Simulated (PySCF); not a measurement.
Gas-phase reaction: 4 C2H6 + 4 C3H4 (propyne) ⇌ 5 C4H8 (1-butene)

Method: PySCF energies (xtb for GFN2) plus ideal-gas RRHO corrections (1 bar). Table values come from the NASA 1993 polynomials. † marks an energy on the PBE0/def2-TZVP geometry and frequencies; other levels use their own. MP2 and CCSD(T) freeze the core. 6-31G* has spherical d functions here. All species are closed-shell singlets. B3LYP is the form with VWN-RPA correlation. MP2 isn't extrapolated to the basis-set limit. CCSD(T) isn't extrapolated to the basis-set limit.

```tsv
level	ΔH°(298 K), kJ
table	-405.3
B3LYP/def2-TZVP†	(withheld)
CCSD(T)/def2-SVP†	-425.8
GFN2-xTB	(withheld)
HF/6-31G*	-359.6
MP2/def2-TZVPP†	(withheld)
PBE0/def2-QZVP†	-435.5
PBE0/def2-SVP†	(withheld)
PBE0/def2-TZVP	-437.8
r2SCAN/def2-TZVP†	-428.3
ωB97M-V/def2-TZVP†	-418.5
ωB97X-V/def2-TZVP†	-441.4
```

**Question.** What belongs in the gaps?

**Answer.** 
- B3LYP/def2-TZVP†, ΔH°(298 K), kJ: -349.4
- GFN2-xTB, ΔH°(298 K), kJ: -356.9
- MP2/def2-TZVPP†, ΔH°(298 K), kJ: -380.4
- PBE0/def2-SVP†, ΔH°(298 K), kJ: -485.1
